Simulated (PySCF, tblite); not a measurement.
Scan of H3ClFSi (anion, charge -1), singlet: backside substitution at Si, threefold axis kept. Scanned: Si-F distance and Si-Cl distance. Other coordinates (H-Si-Cl angle, Si-H length) were minimised at B3LYP/def2-SVPD.

- GFN2-xTB, 300 K electronic temperature (tblite)
- RHF/aug-cc-pVDZ (PySCF)
- r2SCAN/aug-cc-pVDZ (PySCF)

Energies in eV at chosen points (x: Si-F distance (Å); y: Si-Cl distance (Å)), relative to x = 1.81, y = 2.49:

| method | (1.70, 4.53) | (2.72, 2.18) | (2.46, 3.17) | (2.08, 3.17) | (3.52, 3.50) | (1.60, 4.53) | (3.52, 3.50) |
|---|---|---|---|---|---|---|---|
| GFN2-xTB | 0.440 | 1.371 | 1.786 | 0.882 | 3.560 | 0.408 | 3.560 |
| RHF | 0.219 | 1.632 | 2.244 | 0.985 | 4.542 | 0.213 | 4.542 |
| r2SCAN | 0.676 | 1.519 | 2.160 | 1.042 | 4.334 | 0.742 | 4.334 |
